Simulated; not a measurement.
# Lattice constants (Å)

A. Ru (hcp, P6₃/mmc)
B. Co (hcp, P6₃/mmc), parallel moments

Plane-wave PAW calculations with the program, its default PAW set. Each column's cells are at rest at that level. The structures are the rest points that the relaxations reached, not proven lowest. Distinct lengths of the conventional cell; for sheets those of the run's cell.

```
system           PBE  r2SCAN (own geometry)
------  ------------  ---------------------
A       2.722, 4.294                      ?
B       2.493, 4.037           2.471, 4.022
```

Problem. Complete the blanks.

Solution. 
- A, r2SCAN (own geometry): 2.704, 4.263
